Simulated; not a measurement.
Born–Oppenheimer molecular dynamics of CH4 + FH (7 atoms, charge 0, multiplicity 1). It starts from a relaxed structure.

The calculation used UKS PBE0/cc-pVDZ.

```
ensemble             : NVT, Nosé–Hoover chain
time step            : 0.25 fs
steps asked          : 500
set temperature      : 2000 K
thermostat           : time constant 300 fs, chain length 3
temperature schedule : 125 steps to 2000 K, then 375 steps to 4000 K
seed                 : 664084
```

Frames 0.25 fs apart, positions in Å, forces in eV/Å.

Velocities at 52.5 fs (Å/ps):

```
F 2.20 -0.32 0.04
H 4.22 -14.93 -33.92
C -8.50 0.32 -3.18
H -18.00 3.79 37.35
H -21.21 8.85 22.83
H 95.10 42.53 55.20
H -0.36 -38.05 -44.41
```

```xyz
7
Properties=species:S:1:pos:R:3:forces:R:3 time_fs=52.5 energy_less_start_eV=0.124 T=1824
F 0.278 -0.280 -2.391 -0.34 0.15 0.11
H 1.063 -0.628 -2.711 0.36 -0.16 -0.13
C -0.226 0.124 0.890 -0.88 -1.13 0.24
H -0.455 1.177 0.735 -0.06 0.43 0.13
H 0.268 -0.227 -0.037 0.08 0.00 0.46
H -1.231 -0.438 0.953 1.39 0.70 0.16
H 0.386 -0.013 1.831 -0.55 0.01 -0.97
7
Properties=species:S:1:pos:R:3:forces:R:3 time_fs=52.8 energy_less_start_eV=0.074 T=1900
F 0.279 -0.280 -2.391 -0.09 0.03 0.01
H 1.065 -0.632 -2.720 0.10 -0.04 -0.03
C -0.229 0.124 0.889 -0.47 -0.76 0.34
H -0.459 1.178 0.744 -0.03 0.42 0.12
H 0.263 -0.225 -0.032 0.16 -0.05 0.22
H -1.207 -0.427 0.967 0.74 0.35 0.13
H 0.386 -0.023 1.819 -0.42 0.04 -0.80
7
Properties=species:S:1:pos:R:3:forces:R:3 time_fs=53.0 energy_less_start_eV=0.053 T=1933
F 0.279 -0.280 -2.391 0.17 -0.08 -0.10
H 1.066 -0.636 -2.728 -0.15 0.07 0.08
C -0.231 0.124 0.889 0.04 -0.29 0.41
H -0.464 1.179 0.754 0.00 0.40 0.11
H 0.257 -0.223 -0.026 0.24 -0.10 -0.02
H -1.182 -0.416 0.980 -0.03 -0.07 0.13
H 0.385 -0.032 1.808 -0.28 0.08 -0.61
7
Properties=species:S:1:pos:R:3:forces:R:3 time_fs=53.2 energy_less_start_eV=0.064 T=1915
F 0.280 -0.280 -2.391 0.41 -0.19 -0.20
H 1.067 -0.639 -2.736 -0.39 0.18 0.19
C -0.233 0.124 0.888 0.65 0.26 0.45
H -0.468 1.181 0.763 0.04 0.37 0.10
H 0.252 -0.220 -0.020 0.32 -0.16 -0.28
H -1.158 -0.405 0.994 -0.91 -0.57 0.16
H 0.385 -0.042 1.795 -0.12 0.11 -0.41
7
Properties=species:S:1:pos:R:3:forces:R:3 time_fs=53.5 energy_less_start_eV=0.110 T=1845
F 0.280 -0.280 -2.391 0.63 -0.30 -0.31
H 1.068 -0.643 -2.745 -0.61 0.28 0.29
C -0.235 0.124 0.887 1.36 0.90 0.43
H -0.473 1.182 0.773 0.08 0.32 0.09
H 0.247 -0.218 -0.014 0.40 -0.22 -0.54
H -1.134 -0.394 1.009 -1.90 -1.13 0.23
H 0.384 -0.051 1.783 0.05 0.15 -0.20
7
Properties=species:S:1:pos:R:3:forces:R:3 time_fs=53.8 energy_less_start_eV=0.189 T=1723
F 0.281 -0.281 -2.391 0.82 -0.39 -0.40
H 1.068 -0.647 -2.753 -0.80 0.38 0.39
C -0.237 0.124 0.886 2.12 1.59 0.36
H -0.477 1.184 0.782 0.12 0.27 0.08
H 0.243 -0.216 -0.008 0.47 -0.28 -0.79
H -1.111 -0.384 1.023 -2.96 -1.74 0.34
H 0.383 -0.060 1.770 0.23 0.17 0.02
7
Properties=species:S:1:pos:R:3:forces:R:3 time_fs=54.0 energy_less_start_eV=0.295 T=1561
F 0.282 -0.281 -2.391 0.98 -0.47 -0.48
H 1.068 -0.650 -2.761 -0.96 0.45 0.47
C -0.239 0.124 0.886 2.91 2.31 0.23
H -0.482 1.187 0.792 0.16 0.20 0.07
H 0.238 -0.215 -0.003 0.52 -0.33 -1.03
H -1.089 -0.375 1.037 -4.03 -2.37 0.50
H 0.383 -0.070 1.758 0.43 0.20 0.24
7
Properties=species:S:1:pos:R:3:forces:R:3 time_fs=54.2 energy_less_start_eV=0.415 T=1377
F 0.282 -0.281 -2.391 1.11 -0.53 -0.55
H 1.068 -0.653 -2.769 -1.09 0.52 0.54
C -0.241 0.124 0.885 3.64 3.01 0.06
H -0.486 1.189 0.802 0.20 0.14 0.06
H 0.234 -0.213 0.001 0.57 -0.39 -1.26
H -1.071 -0.368 1.052 -5.05 -2.96 0.68
H 0.382 -0.079 1.745 0.62 0.22 0.46
7
Properties=species:S:1:pos:R:3:forces:R:3 time_fs=54.5 energy_less_start_eV=0.533 T=1197
F 0.283 -0.281 -2.391 1.20 -0.58 -0.61
H 1.067 -0.655 -2.776 -1.18 0.57 0.60
C -0.242 0.125 0.884 4.23 3.62 -0.13
H -0.490 1.191 0.812 0.24 0.07 0.05
H 0.231 -0.212 0.005 0.60 -0.43 -1.46
H -1.055 -0.362 1.067 -5.90 -3.48 0.87
H 0.382 -0.088 1.733 0.81 0.23 0.67
7
Properties=species:S:1:pos:R:3:forces:R:3 time_fs=54.8 energy_less_start_eV=0.631 T=1046
F 0.284 -0.281 -2.391 1.26 -0.61 -0.65
H 1.065 -0.658 -2.783 -1.24 0.60 0.64
C -0.244 0.126 0.884 4.61 4.09 -0.31
H -0.494 1.194 0.821 0.28 0.00 0.04
H 0.228 -0.211 0.007 0.61 -0.47 -1.63
H -1.043 -0.358 1.083 -6.51 -3.86 1.04
H 0.383 -0.096 1.721 1.00 0.25 0.87
7
Properties=species:S:1:pos:R:3:forces:R:3 time_fs=55.0 energy_less_start_eV=0.695 T=948
F 0.284 -0.281 -2.391 1.28 -0.63 -0.67
H 1.062 -0.660 -2.790 -1.26 0.62 0.66
C -0.245 0.126 0.883 4.70 4.36 -0.45
H -0.498 1.196 0.831 0.31 -0.06 0.03
H 0.225 -0.210 0.009 0.59 -0.50 -1.77
H -1.034 -0.357 1.099 -6.80 -4.05 1.16
H 0.384 -0.105 1.710 1.17 0.26 1.04
7
Properties=species:S:1:pos:R:3:forces:R:3 time_fs=55.2 energy_less_start_eV=0.715 T=917
F 0.285 -0.281 -2.392 1.26 -0.63 -0.68
H 1.059 -0.661 -2.796 -1.24 0.61 0.67
C -0.246 0.127 0.882 4.49 4.39 -0.52
H -0.502 1.198 0.841 0.35 -0.12 0.01
H 0.222 -0.210 0.010 0.56 -0.51 -1.87
H -1.030 -0.358 1.116 -6.74 -4.03 1.20
H 0.386 -0.114 1.699 1.32 0.28 1.19
```

Of the whole run (125 fs, mean temperature of the second half 1226 K): The conserved energy stayed within 0.74 meV per atom of its start (net change 0.18 meV per atom), so the integration is sound. The schedule's set-point averaged 3333 K over the second half and the system 1226 K, so it lags behind the ramp. A run of 0.12 ps of so small a system gives no equilibrium averages.

The run took 10 min on 1 thread of Arm Neoverse V2, with other jobs on the host, peak memory 0.11 GiB.
